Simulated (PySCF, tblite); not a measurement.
Complex of fluoroform and formaldehyde

A gas-phase complex of fluoroform and formaldehyde; neutral, singlet. The structure comes from a short search (6 tight-binding starts) and was optimised by PBE0-D3(BJ)/def2-SVPD; another way of binding may lie lower.

This structure isn't a minimum: the optimisation stopped short of the minimum along a soft mode, which is imaginary here (36i cm⁻¹ by PBE0-D3(BJ)/def2-SVPD), and forces of up to 0.010 eV/Å are left. All values below rest on it.

```json
{"part": "1", "name": "fluoroform", "SMILES": "FC(F)F", "atoms": "1–5", "charge": "0", "multiplicity": "1"}
{"part": "2", "name": "formaldehyde", "SMILES": "C=O", "atoms": "6–9", "charge": "0", "multiplicity": "1"}
```

```xyz
9

F    -0.893   -1.055   -0.630
C     0.036   -0.256   -0.100
F     1.223   -0.608   -0.605
F    -0.223    0.997   -0.479
H     0.049   -0.345    0.993
C     1.591   -2.020    3.245
O     0.804   -1.167    2.940
H     2.118   -2.637    2.481
H     1.835   -2.237    4.311
```
Atom numbers follow the order of the file, from 1.

```tsv
contact	kind (by geometry)	distance (Å)	angle (°)
H5···O7	C–H hydrogen bond	2.244	154
```

Interaction energies are complex less parts, with the parts frozen as they stand in it; counterpoise-corrected, in kcal/mol (PySCF).

Give the interaction energy at each level run.


```tsv
level	interaction	superposition error removed
wB97M-D3(BJ)/def2-SVPD	-3.29	-0.53
PBE0-D3(BJ)/def2-SVPD	-3.42	-0.55
```

What holds them together? Decompose the wB97M-D3(BJ)/def2-SVPD energy: frozen parts, their antisymmetrised product, then relaxation.

electrostatic -4.6, Pauli repulsion +3.2, orbital relaxation -1.7, dispersion correction -0.7 kcal/mol, which sum to the value before the counterpoise correction; the Pauli term holds the exchange-correlation of the frozen density too. Of the attraction, 66 % is electrostatic, 25 % is orbital relaxation, 10 % is dispersion correction.

The orbital term holds the superposition error of 0.5 kcal/mol.

The parts were also relaxed and run alone, at the levels used for the complex: shieldings by PBE0/pcSseg-2; core levels by delta-SCF with SCAN, pcX-2 on the ionised atom and pcseg-1 elsewhere, spin-free X2C.

What does binding change?


```tsv
property	alone	in the complex	change
C2–H5 bond (Å)	1.099	1.097	-0.002
shielding of H5 (ppm)	24.93	23.53	-1.41
shielding of O7 (ppm)	-448.9	-424.4	+24.5
shielding of C2 (ppm)	57.6	56.3	-1.2
F1 1s core level (eV)	694.54	694.04	-0.50
C2 1s core level (eV)	299.04	298.32	-0.72
O7 1s core level (eV)	539.28	539.69	+0.41
```

The 5 runs behind this took 12 min in all, one thread each of Arm Neoverse V2 on a shared host, launched as `OMP_NUM_THREADS=1 python cluster_run.py task.json out`.
